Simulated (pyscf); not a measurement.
H₂N–SiH₂–NH₂ (SMILES N[SiH2]N) + NH₃ (SMILES N) → H₂N–SiH: (SMILES N[SiH]) [singlet] + NH₃ (SMILES N) + NH₃ (SMILES N), a multi-bond step (singlet surface; N–Si, H–Si, H–N broken, H–N, H–N formed). Optimised with ωB97X-D3(BJ)/def2-SVP in PySCF. Energies in kcal/mol from the separated reactants.

AM1 to PM7: differences of heats of formation from MOPAC, which are fitted to 298 K values and so differ in kind from electronic energies by zero-point and thermal terms. 

**Question.** In single points PM6 puts the saddle at 59.9 kcal/mol and the reaction energy at +73.5 kcal/mol. Should these be trusted to within a few kcal/mol? Compare with ωB97M-D3(BJ)/def2-TZVP.

**Answer.** ωB97M-D3(BJ)/def2-TZVP gives ΔE‡ = 51.4 kcal/mol and ΔE = +50.2 kcal/mol. PM6 lies 8.6 kcal/mol over it in the barrier and 23.3 kcal/mol over it in the reaction energy, so on this step it does not hold to within 3.0 kcal/mol. At PM6 this geometry lies under the separated products, which doesn't by itself rule out a barrier, since the step leads first to a bound adduct. ωB97M-D3(BJ)/def2-TZVP has limits of its own. On the product side the descent ends in an adduct with a N–Si contact, 25.2 kcal/mol under the separated species and 22.4 kcal/mol under the saddle at ωB97X-D3(BJ)/def2-TZVP. What is counted as broken (N–Si) persists as a longer contact in the product adduct; parting that adduct is a step of its own. The same reactants have a lower exit, to H₂N–SiH(NH₂)–NH₂ + H₂ (barrier +28.8 kcal/mol at ωB97M-D3(BJ)/def2-TZVP, against +51.4 kcal/mol here). This is the saddle that the search found; another between the same sides may lie lower.
